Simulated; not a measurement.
# C2N2S: geometry and frequencies at several levels

Wanted for C2N2S: geometry and frequencies at several levels.

Method: the levels named in each step.

## Step 1: The starting structure

Bond lengths: N1–C2 1.143 Å, C2–S3 1.694 Å, S3–C4 1.694 Å, C4–N5 1.143 Å. Angles: N1–C2–S3 178.9°, C2–S3–C4 94.0°, S3–C4–N5 178.9°.

As a file:

```xyz
5

N    -2.2728   -0.1792   -0.2626
C    -1.2353   -0.0522    0.1997
S     0.2882    0.1392    0.9147
C     1.1245   -0.0014   -0.5514
N     1.7082   -0.0936   -1.5297
```

## Step 2: A rough first relaxation, PBE-D4/def2-SVP

Input file input.yaml:

```yaml
crystal:
  periodic: [false, false, false]
  atoms:
    - { symbol: "N", position_ang: [-2.27281, -0.17924, -0.26265] }
    - { symbol: C, position_ang: [-1.23527, -0.05216, 0.19966] }
    - { symbol: S, position_ang: [0.28815, 0.13916, 0.91467] }
    - { symbol: C, position_ang: [1.12448, -0.00137, -0.55137] }
    - { symbol: "N", position_ang: [1.70824, -0.09356, -1.52969] }
basis:
  gaussian: { orbitals: def2-SVP }
hamiltonian:
  xc: pbe
  dispersion: d4
relax:
  f_tol: 0.03
  max_steps: 200
```

Command:

```bash
$ dft run input.yaml --threads 2 --pin off --max-ram 5120MiB --backend cpu --events-out ev --progress --plain --runs-dir out
```

The log of the run, cut to the lines that bear on the results:

```text
Warning: RAYON_NUM_THREADS=2 ignored (pool sized by the plan → 2); use --threads N
[...]
Functional definition: PBE
[...]
865 factors; their error is unknown
[...]
mean field -15869.21689271 eV, -583.1829642657 hartree, gradient 4.8e-5 eV, S^2 0.000000; 0 other end points of the search recorded, 0 dependent functions left out
[...]
reference -15869.21691159 eV, -583.1829649595 hartree; 21, 21 occupied and 53, 53 virtual orbitals, 865 factors
relax step   1: F+E_penalty+E_count = -15869.34450669 eV  Δ(F+E_penalty+E_count) = +0.000e0 eV  max|allowed force component| = 3.692e0 eV/Å  Δτ_max = 0.0000 Å  (27 SCF iters, accepted)
[...]
relax step   4: F+E_penalty+E_count = -15869.52192850 eV  Δ(F+E_penalty+E_count) = -5.855e-3 eV  max|allowed force component| = 5.556e-2 eV/Å  Δτ_max = 0.0398 Å  (29 SCF iters, accepted)
[...]
relax step   5: F+E_penalty+E_count = -15869.52301465 eV  Δ(F+E_penalty+E_count) = -1.086e-3 eV  max|allowed force component| = 1.832e-2 eV/Å  Δτ_max = 0.0260 Å  (30 SCF iters, accepted)
865 factors; their error is unknown
[...]
mean field -15869.39990230 eV, -583.1896897439 hartree, gradient 7.6e-6 eV, S^2 0.000000; 1 other end points of the search recorded, 0 dependent functions left out
[...]
reference -15869.39992172 eV, -583.1896904576 hartree; 21, 21 occupied and 53, 53 virtual orbitals, 865 factors
Total energy: -15869.52303407 eV, -583.1942147529 hartree
Atom 0 at    -2.429216    -0.173597    -0.144759 Å, force    -0.000873     0.000749     0.006088 eV/Å
Atom 1 at    -1.310445    -0.057173     0.197991 Å, force     0.015885     0.000907    -0.000785 eV/Å
Atom 2 at     0.263788     0.127412     0.837409 Å, force    -0.005777    -0.002789    -0.018322 eV/Å
Atom 3 at     1.185013    -0.003466    -0.596240 Å, force    -0.013429     0.000277     0.008546 eV/Å
Atom 4 at     1.903650    -0.080345    -1.523780 Å, force     0.004195     0.000857     0.004473 eV/Å
Dipole moment:     0.166550     0.080459     0.528737 e Å
```

Run time: 10 s. Hardware: 2 threads of Intel Xeon at 2.50GHz (Skylake/Cascade Lake), shared host; peak memory 0.14 GiB.

The steps of the relaxation:

```csv
step,E - E(step 1) (eV),largest force component (eV/Å)
1,0.0000,3.6922
2,-0.1646,0.3569
3,-0.1716,0.2324
4,-0.1774,0.0556
5,-0.1785,0.0183
```

Step 1 is the start.

Before: Bond lengths: N1–C2 1.143 Å, C2–S3 1.694 Å, S3–C4 1.694 Å, C4–N5 1.143 Å. Angles: N1–C2–S3 178.9°, C2–S3–C4 94.0°, S3–C4–N5 178.9°.

After: Bond lengths: N1–C2 1.176 Å, C2–S3 1.709 Å, S3–C4 1.709 Å, C4–N5 1.176 Å. Angles: N1–C2–S3 174.9°, C2–S3–C4 100.0°, S3–C4–N5 174.9°.

## Step 3: Relaxation, HF/STO-3G

Input file input.yaml:

```yaml
crystal:
  periodic: [false, false, false]
  atoms:
    - { symbol: "N", position_ang: [-2.42921559, -0.17359729, -0.14475904] }
    - { symbol: C, position_ang: [-1.31044489, -0.0571734, 0.19799077] }
    - { symbol: S, position_ang: [0.26378777, 0.12741238, 0.8374089] }
    - { symbol: C, position_ang: [1.18501276, -0.00346641, -0.59624039] }
    - { symbol: "N", position_ang: [1.90364994, -0.08034528, -1.52378023] }
basis:
  gaussian: { orbitals: STO-3G }
hamiltonian:
  xc: hf
relax:
  f_tol: 0.002
  max_steps: 150
```

Command:

```bash
$ dft run input.yaml --threads 2 --pin off --max-ram 5120MiB --backend cpu --events-out ev --progress --plain --runs-dir out
```

The log of the run, cut to the lines that bear on the results:

```text
Warning: RAYON_NUM_THREADS=2 ignored (pool sized by the plan → 2); use --threads N
[...]
Functional definition: HF
[...]
411 factors; integrals over basis functions are off by at most 8.9e-6 eV
[...]
mean field -15657.68628489 eV, -575.4093578088 hartree, gradient 4.2e-5 eV, S^2 0.000000; 0 other end points of the search recorded, 0 dependent functions left out
[...]
reference -15657.68628489 eV, -575.4093578088 hartree; 21, 21 occupied and 8, 8 virtual orbitals, 411 factors
relax step   1: F+E_penalty+E_count = -15657.68628489 eV  Δ(F+E_penalty+E_count) = +0.000e0 eV  max|allowed force component| = 3.262e0 eV/Å  Δτ_max = 0.0000 Å  (35 SCF iters, accepted)
[...]
relax step   7: F+E_penalty+E_count = -15657.76205991 eV  Δ(F+E_penalty+E_count) = +1.828e-6 eV  max|allowed force component| = 6.568e-3 eV/Å  Δτ_max = 0.0021 Å  (31 SCF iters, rejected (line search))
[...]
relax step   8: F+E_penalty+E_count = -15657.76206354 eV  Δ(F+E_penalty+E_count) = -1.806e-6 eV  max|allowed force component| = 8.029e-4 eV/Å  Δτ_max = 0.0010 Å  (31 SCF iters, accepted)
411 factors; integrals over basis functions are off by at most 1.1e-5 eV
mean field -15657.76206354 eV, -575.4121426229 hartree, gradient 1.0e-5 eV, S^2 0.000000; 1 other end points of the search recorded, 0 dependent functions left out
[...]
reference -15657.76206354 eV, -575.4121426229 hartree; 21, 21 occupied and 8, 8 virtual orbitals, 411 factors
Total energy: -15657.76206354 eV, -575.4121426229 hartree
Atom 0 at    -2.371149    -0.177848    -0.204866 Å, force     0.000451     0.000066     0.000279 eV/Å
Atom 1 at    -1.296552    -0.055110     0.206923 Å, force    -0.000190    -0.000118    -0.000803 eV/Å
Atom 2 at     0.279976     0.135233     0.888801 Å, force     0.000253     0.000122     0.000802 eV/Å
Atom 3 at     1.178766    -0.001836    -0.580899 Å, force    -0.000304    -0.000121    -0.000767 eV/Å
Atom 4 at     1.821749    -0.087609    -1.539339 Å, force    -0.000209     0.000051     0.000489 eV/Å
Dipole moment:     0.176086     0.085066     0.559013 e Å
```

It took 6.9 s on 2 threads of Intel Xeon at 2.50GHz (Skylake/Cascade Lake), shared host; peak memory 0.1 GiB.

Relaxation path:

| step | energy from step 1 (eV) | largest force component (eV/Å) |
| --- | --- | --- |
| 1 | 0.0000 | 3.2619 |
| 2 | -0.0616 | 1.0402 |
| 3 | -0.0725 | 0.1237 |
| 4 | -0.0739 | 0.1055 |
| 5 | -0.0756 | 0.0355 |
| 6 | -0.0758 | 0.0018 |
| 7 | -0.0758 | 0.0066 |
| 8 | -0.0758 | 0.0008 |

Step 1 is the start. Step 7 was tried and not accepted.

Before: Bond lengths: N1–C2 1.176 Å, C2–S3 1.709 Å, S3–C4 1.709 Å, C4–N5 1.176 Å. Angles: N1–C2–S3 174.9°, C2–S3–C4 100.0°, S3–C4–N5 174.9°.

After: Bond lengths: N1–C2 1.157 Å, C2–S3 1.728 Å, S3–C4 1.728 Å, C4–N5 1.157 Å. Angles: N1–C2–S3 177.6°, C2–S3–C4 97.5°, S3–C4–N5 177.6°.

## Step 4: Frequencies, HF/STO-3G

Input file input.yaml:

```yaml
crystal:
  periodic: [false, false, false]
  atoms:
    - { symbol: "N", position_ang: [-2.37114887, -0.17784819, -0.20486554] }
    - { symbol: C, position_ang: [-1.29655224, -0.05510981, 0.20692265] }
    - { symbol: S, position_ang: [0.27997598, 0.13523283, 0.88880091] }
    - { symbol: C, position_ang: [1.178766, -0.00183627, -0.58089879] }
    - { symbol: "N", position_ang: [1.82174911, -0.08760856, -1.53933922] }
basis:
  gaussian: { orbitals: STO-3G }
hamiltonian:
  xc: hf
phonons: {}
```

Command:

```bash
$ dft run input.yaml --threads 2 --pin off --max-ram 5120MiB --backend cpu --events-out ev --progress --plain --runs-dir out
```

The log of the run, cut to the lines that bear on the results:

```text
Warning: RAYON_NUM_THREADS=2 ignored (pool sized by the plan → 2); use --threads N
[...]
Functional definition: HF
[...]
412 factors; integrals over basis functions are off by at most 1.3e-5 eV
[...]
mean field -15657.76206986 eV, -575.4121428550 hartree, gradient 3.9e-5 eV, S^2 0.000000; 0 other end points of the search recorded, 0 dependent functions left out
[...]
reference -15657.76206986 eV, -575.4121428550 hartree; 21, 21 occupied and 8, 8 virtual orbitals, 412 factors
[...]
412 factors; integrals over basis functions are off by at most 1.3e-5 eV
[...]
mean field -15657.76199702 eV, -575.4121401782 hartree, gradient 2.0e-6 eV, S^2 0.000000; 0 other end points of the search recorded, 0 dependent functions left out
[...]
reference -15657.76199702 eV, -575.4121401782 hartree; 21, 21 occupied and 8, 8 virtual orbitals, 412 factors
[...]
412 factors; integrals over basis functions are off by at most 1.3e-5 eV
[...]
412 factors; integrals over basis functions are off by at most 1.3e-5 eV
mean field -15657.76198940 eV, -575.4121398981 hartree, gradient 2.0e-6 eV, S^2 0.000000; 0 other end points of the search recorded, 0 dependent functions left out
[...]
reference -15657.76198940 eV, -575.4121398981 hartree; 21, 21 occupied and 8, 8 virtual orbitals, 412 factors
Total energy: -15657.76206986 eV, -575.4121428550 hartree
Atom 0 at    -2.371149    -0.177848    -0.204866 Å, force     0.000475     0.000069     0.000292 eV/Å
Atom 1 at    -1.296552    -0.055110     0.206923 Å, force    -0.000225    -0.000122    -0.000812 eV/Å
Atom 2 at     0.279976     0.135233     0.888801 Å, force     0.000253     0.000122     0.000802 eV/Å
Atom 3 at     1.178766    -0.001836    -0.580899 Å, force    -0.000281    -0.000123    -0.000795 eV/Å
Atom 4 at     1.821749    -0.087609    -1.539339 Å, force    -0.000222     0.000054     0.000513 eV/Å
Dipole moment:     0.176087     0.085067     0.559014 e Å
Vibrations: 147.72 406.47 429.88 434.02 610.40 789.83 790.40 2694.80 2707.35 cm⁻¹, zero-point energy 0.558603 eV
```

It took 6.4 s on 2 threads of Intel Xeon at 2.50GHz (Skylake/Cascade Lake), shared host; peak memory 0.089 GiB.

Harmonic frequencies (cm⁻¹; negative: imaginary): 148, 406, 430, 434, 610, 790, 790, 2695, 2707.

## Step 5: Relaxation, HF/6-31G*

Input file input.yaml:

```yaml
crystal:
  periodic: [false, false, false]
  atoms:
    - { symbol: "N", position_ang: [-2.42921559, -0.17359729, -0.14475904] }
    - { symbol: C, position_ang: [-1.31044489, -0.0571734, 0.19799077] }
    - { symbol: S, position_ang: [0.26378777, 0.12741238, 0.8374089] }
    - { symbol: C, position_ang: [1.18501276, -0.00346641, -0.59624039] }
    - { symbol: "N", position_ang: [1.90364994, -0.08034528, -1.52378023] }
basis:
  gaussian: { orbitals: "6-31G*" }
hamiltonian:
  xc: hf
relax:
  f_tol: 0.002
  max_steps: 150
```

Command:

```bash
$ dft run input.yaml --threads 2 --pin off --max-ram 5120MiB --backend cpu --events-out ev --progress --plain --runs-dir out
```

The log of the run, cut to the lines that bear on the results:

```text
Warning: RAYON_NUM_THREADS=2 ignored (pool sized by the plan → 2); use --threads N
[...]
Functional definition: HF
[...]
814 factors; integrals over basis functions are off by at most 2.4e-4 eV
[...]
mean field -15839.25797574 eV, -582.0819943739 hartree, gradient 1.9e-5 eV, S^2 0.000000; 0 other end points of the search recorded, 0 dependent functions left out
[...]
reference -15839.25797574 eV, -582.0819943739 hartree; 21, 21 occupied and 58, 58 virtual orbitals, 814 factors
relax step   1: F+E_penalty+E_count = -15839.25797574 eV  Δ(F+E_penalty+E_count) = +0.000e0 eV  max|allowed force component| = 5.115e0 eV/Å  Δτ_max = 0.0000 Å  (42 SCF iters, accepted)
[...]
relax step   6: F+E_penalty+E_count = -15839.48807341 eV  Δ(F+E_penalty+E_count) = -2.753e-5 eV  max|allowed force component| = 7.449e-3 eV/Å  Δτ_max = 0.0036 Å  (31 SCF iters, accepted)
[...]
relax step   7: F+E_penalty+E_count = -15839.48807820 eV  Δ(F+E_penalty+E_count) = -4.784e-6 eV  max|allowed force component| = 1.054e-4 eV/Å  Δτ_max = 0.0005 Å  (26 SCF iters, accepted)
814 factors; integrals over basis functions are off by at most 2.2e-4 eV
[...]
mean field -15839.48807820 eV, -582.0904504831 hartree, gradient 6.9e-5 eV, S^2 0.000000; 1 other end points of the search recorded, 0 dependent functions left out
[...]
reference -15839.48807820 eV, -582.0904504831 hartree; 21, 21 occupied and 58, 58 virtual orbitals, 814 factors
Total energy: -15839.48807820 eV, -582.0904504831 hartree
Atom 0 at    -2.372028    -0.172948    -0.167364 Å, force     0.000030    -0.000006    -0.000057 eV/Å
Atom 1 at    -1.302071    -0.057234     0.193502 Å, force    -0.000042     0.000011     0.000105 eV/Å
Atom 2 at     0.267354     0.129135     0.848729 Å, force    -0.000026    -0.000012    -0.000081 eV/Å
Atom 3 at     1.175594    -0.003910    -0.595066 Å, force     0.000095     0.000014     0.000062 eV/Å
Atom 4 at     1.843941    -0.082212    -1.509181 Å, force    -0.000058    -0.000008    -0.000029 eV/Å
Dipole moment:     0.190048     0.091811     0.603336 e Å
```

Run time: 17 s. Hardware: 2 threads of Intel Xeon at 2.50GHz (Skylake/Cascade Lake), shared host; peak memory 0.15 GiB.

Step by step:

```csv
step,E - E(step 1) (eV),largest force component (eV/Å)
1,0.0000,5.1147
2,-0.2200,1.1321
3,-0.2295,0.1237
4,-0.2298,0.0855
5,-0.2301,0.0180
6,-0.2301,0.0074
7,-0.2301,0.0001
```

Step 1 is the start.

Before: Bond lengths: N1–C2 1.176 Å, C2–S3 1.709 Å, S3–C4 1.709 Å, C4–N5 1.176 Å. Angles: N1–C2–S3 174.9°, C2–S3–C4 100.0°, S3–C4–N5 174.9°.

After: Bond lengths: N1–C2 1.135 Å, C2–S3 1.711 Å, S3–C4 1.711 Å, C4–N5 1.135 Å. Angles: N1–C2–S3 176.0°, C2–S3–C4 98.9°, S3–C4–N5 176.0°.

## Step 6: Frequencies, HF/6-31G*

Input file input.yaml:

```yaml
crystal:
  periodic: [false, false, false]
  atoms:
    - { symbol: "N", position_ang: [-2.372028, -0.17294849, -0.16736443] }
    - { symbol: C, position_ang: [-1.30207078, -0.05723413, 0.19350227] }
    - { symbol: S, position_ang: [0.26735363, 0.12913503, 0.84872918] }
    - { symbol: C, position_ang: [1.17559442, -0.00391011, -0.59506631] }
    - { symbol: "N", position_ang: [1.84394072, -0.0822123, -1.5091807] }
basis:
  gaussian: { orbitals: "6-31G*" }
hamiltonian:
  xc: hf
phonons: {}
```

Command:

```bash
$ dft run input.yaml --threads 2 --pin off --max-ram 5120MiB --backend cpu --events-out ev --progress --plain --runs-dir out
```

The log of the run, cut to the lines that bear on the results:

```text
Warning: RAYON_NUM_THREADS=2 ignored (pool sized by the plan → 2); use --threads N
[...]
Functional definition: HF
[...]
810 factors; integrals over basis functions are off by at most 2.3e-4 eV
[...]
mean field -15839.48807354 eV, -582.0904503121 hartree, gradient 1.0e-5 eV, S^2 0.000000; 0 other end points of the search recorded, 0 dependent functions left out
[...]
reference -15839.48807354 eV, -582.0904503121 hartree; 21, 21 occupied and 58, 58 virtual orbitals, 810 factors
[...]
810 factors; integrals over basis functions are off by at most 2.3e-4 eV
[...]
mean field -15839.48801804 eV, -582.0904482723 hartree, gradient 6.8e-6 eV, S^2 0.000000; 0 other end points of the search recorded, 0 dependent functions left out
[...]
reference -15839.48801804 eV, -582.0904482723 hartree; 21, 21 occupied and 58, 58 virtual orbitals, 810 factors
[...]
810 factors; integrals over basis functions are off by at most 2.3e-4 eV
[...]
810 factors; integrals over basis functions are off by at most 2.3e-4 eV
mean field -15839.48800398 eV, -582.0904477558 hartree, gradient 2.4e-6 eV, S^2 0.000000; 0 other end points of the search recorded, 0 dependent functions left out
[...]
reference -15839.48800398 eV, -582.0904477558 hartree; 21, 21 occupied and 58, 58 virtual orbitals, 810 factors
Total energy: -15839.48807354 eV, -582.0904503121 hartree
Atom 0 at    -2.372028    -0.172948    -0.167364 Å, force     0.000025    -0.000007    -0.000064 eV/Å
Atom 1 at    -1.302071    -0.057234     0.193502 Å, force    -0.000035     0.000012     0.000111 eV/Å
Atom 2 at     0.267354     0.129135     0.848729 Å, force    -0.000025    -0.000012    -0.000080 eV/Å
Atom 3 at     1.175594    -0.003910    -0.595066 Å, force     0.000092     0.000015     0.000070 eV/Å
Atom 4 at     1.843941    -0.082212    -1.509181 Å, force    -0.000057    -0.000009    -0.000037 eV/Å
Dipole moment:     0.190048     0.091811     0.603337 e Å
Vibrations: 140.76 370.05 416.26 420.17 558.19 744.35 750.55 2569.93 2581.33 cm⁻¹, zero-point energy 0.530130 eV
```

Run time: 20 s. Hardware: 2 threads of Intel Xeon at 2.50GHz (Skylake/Cascade Lake), shared host; peak memory 0.15 GiB.

Harmonic frequencies (cm⁻¹; negative: imaginary): 141, 370, 416, 420, 558, 744, 751, 2570, 2581.

## Step 7: Relaxation, LDA/def2-SVP

Input file input.yaml:

```yaml
crystal:
  periodic: [false, false, false]
  atoms:
    - { symbol: "N", position_ang: [-2.42921559, -0.17359729, -0.14475904] }
    - { symbol: C, position_ang: [-1.31044489, -0.0571734, 0.19799077] }
    - { symbol: S, position_ang: [0.26378777, 0.12741238, 0.8374089] }
    - { symbol: C, position_ang: [1.18501276, -0.00346641, -0.59624039] }
    - { symbol: "N", position_ang: [1.90364994, -0.08034528, -1.52378023] }
basis:
  gaussian: { orbitals: def2-SVP }
hamiltonian:
  xc: lda
relax:
  f_tol: 0.002
  max_steps: 150
```

Command:

```bash
$ dft run input.yaml --threads 2 --pin off --max-ram 5120MiB --backend cpu --events-out ev --progress --plain --runs-dir out
```

The log of the run, cut to the lines that bear on the results:

```text
Warning: RAYON_NUM_THREADS=2 ignored (pool sized by the plan → 2); use --threads N
[...]
Functional definition: SPW92
[...]
865 factors; their error is unknown
[...]
mean field -15799.61173550 eV, -580.6250219182 hartree, gradient 4.3e-5 eV, S^2 0.000000; 0 other end points of the search recorded, 0 dependent functions left out
[...]
reference -15799.61175382 eV, -580.6250225914 hartree; 21, 21 occupied and 53, 53 virtual orbitals, 865 factors
relax step   1: F+E_penalty+E_count = -15799.61173550 eV  Δ(F+E_penalty+E_count) = +0.000e0 eV  max|allowed force component| = 6.469e-1 eV/Å  Δτ_max = 0.0000 Å  (28 SCF iters, accepted)
[...]
relax step   6: F+E_penalty+E_count = -15799.62513548 eV  Δ(F+E_penalty+E_count) = -1.776e-5 eV  max|allowed force component| = 2.303e-3 eV/Å  Δτ_max = 0.0021 Å  (31 SCF iters, accepted)
[...]
relax step   7: F+E_penalty+E_count = -15799.62513734 eV  Δ(F+E_penalty+E_count) = -1.864e-6 eV  max|allowed force component| = 1.233e-4 eV/Å  Δτ_max = 0.0011 Å  (23 SCF iters, accepted)
865 factors; their error is unknown
mean field -15799.62513734 eV, -580.6255144267 hartree, gradient 1.5e-5 eV, S^2 0.000000; 1 other end points of the search recorded, 0 dependent functions left out
[...]
reference -15799.62515561 eV, -580.6255150982 hartree; 21, 21 occupied and 53, 53 virtual orbitals, 865 factors
Total energy: -15799.62515561 eV, -580.6255150982 hartree
Atom 0 at    -2.411089    -0.172284    -0.143544 Å, force    -0.000076     0.000009     0.000107 eV/Å
Atom 1 at    -1.296266    -0.057040     0.192177 Å, force    -0.000039    -0.000007    -0.000037 eV/Å
Atom 2 at     0.260533     0.125840     0.827077 Å, force    -0.000019    -0.000009    -0.000061 eV/Å
Atom 3 at     1.170089    -0.003960    -0.592791 Å, force     0.000010    -0.000006    -0.000053 eV/Å
Atom 4 at     1.889523    -0.079726    -1.512299 Å, force     0.000123     0.000014     0.000044 eV/Å
Dipole moment:     0.169959     0.082107     0.539562 e Å
```

It took 11 s on 2 threads of Intel Xeon at 2.50GHz (Skylake/Cascade Lake), shared host; peak memory 0.14 GiB.

Step by step:

| step | E - E(step 1) (eV) | largest force component (eV/Å) |
| --- | --- | --- |
| 1 | 0.0000 | 0.6469 |
| 2 | -0.0107 | 0.3137 |
| 3 | -0.0133 | 0.0301 |
| 4 | -0.0134 | 0.0050 |
| 5 | -0.0134 | 0.0095 |
| 6 | -0.0134 | 0.0023 |
| 7 | -0.0134 | 0.0001 |

Step 1 is the start.

Before: Bond lengths: N1–C2 1.176 Å, C2–S3 1.709 Å, S3–C4 1.709 Å, C4–N5 1.176 Å. Angles: N1–C2–S3 174.9°, C2–S3–C4 100.0°, S3–C4–N5 174.9°.

After: Bond lengths: N1–C2 1.170 Å, C2–S3 1.691 Å, S3–C4 1.691 Å, C4–N5 1.170 Å. Angles: N1–C2–S3 174.6°, C2–S3–C4 99.9°, S3–C4–N5 174.6°.

## Step 8: Frequencies, LDA/def2-SVP

Input file input.yaml:

```yaml
crystal:
  periodic: [false, false, false]
  atoms:
    - { symbol: "N", position_ang: [-2.41108891, -0.17228417, -0.14354351] }
    - { symbol: C, position_ang: [-1.29626579, -0.05704014, 0.19217717] }
    - { symbol: S, position_ang: [0.26053325, 0.12584014, 0.82707693] }
    - { symbol: C, position_ang: [1.17008881, -0.00395951, -0.59279139] }
    - { symbol: "N", position_ang: [1.88952263, -0.07972633, -1.5122992] }
basis:
  gaussian: { orbitals: def2-SVP }
hamiltonian:
  xc: lda
phonons: {}
```

Command:

```bash
$ dft run input.yaml --threads 2 --pin off --max-ram 5120MiB --backend cpu --events-out ev --progress --plain --runs-dir out
```

The log of the run, cut to the lines that bear on the results:

```text
Warning: RAYON_NUM_THREADS=2 ignored (pool sized by the plan → 2); use --threads N
[...]
Functional definition: SPW92
[...]
865 factors; their error is unknown
[...]
mean field -15799.62513734 eV, -580.6255144267 hartree, gradient 4.2e-5 eV, S^2 0.000000; 0 other end points of the search recorded, 0 dependent functions left out
[...]
reference -15799.62515561 eV, -580.6255150982 hartree; 21, 21 occupied and 53, 53 virtual orbitals, 865 factors
[...]
865 factors; their error is unknown
mean field -15799.62510217 eV, -580.6255131341 hartree, gradient 1.6e-6 eV, S^2 0.000000; 0 other end points of the search recorded, 0 dependent functions left out
[...]
reference -15799.62512044 eV, -580.6255138057 hartree; 21, 21 occupied and 53, 53 virtual orbitals, 865 factors
[...]
865 factors; their error is unknown
[...]
865 factors; their error is unknown
mean field -15799.62507618 eV, -580.6255121790 hartree, gradient 1.1e-6 eV, S^2 0.000000; 0 other end points of the search recorded, 0 dependent functions left out
[...]
reference -15799.62509445 eV, -580.6255128504 hartree; 21, 21 occupied and 53, 53 virtual orbitals, 865 factors
Total energy: -15799.62515561 eV, -580.6255150982 hartree
Atom 0 at    -2.411089    -0.172284    -0.143544 Å, force    -0.000075     0.000010     0.000108 eV/Å
Atom 1 at    -1.296266    -0.057040     0.192177 Å, force    -0.000039    -0.000007    -0.000038 eV/Å
Atom 2 at     0.260533     0.125840     0.827077 Å, force    -0.000020    -0.000009    -0.000062 eV/Å
Atom 3 at     1.170089    -0.003960    -0.592791 Å, force     0.000010    -0.000006    -0.000053 eV/Å
Atom 4 at     1.889523    -0.079726    -1.512299 Å, force     0.000123     0.000014     0.000045 eV/Å
Dipole moment:     0.169959     0.082106     0.539562 e Å
Vibrations: 120.30 330.15 372.79 387.61 496.79 699.92 709.37 2247.76 2264.20 cm⁻¹, zero-point energy 0.472931 eV
```

Wall time 11 s (2 threads of Intel Xeon at 2.50GHz (Skylake/Cascade Lake), shared host); peak memory 0.12 GiB.

Harmonic frequencies (cm⁻¹; negative: imaginary): 120, 330, 373, 388, 497, 700, 709, 2248, 2264.

[end of part 1 of 2]
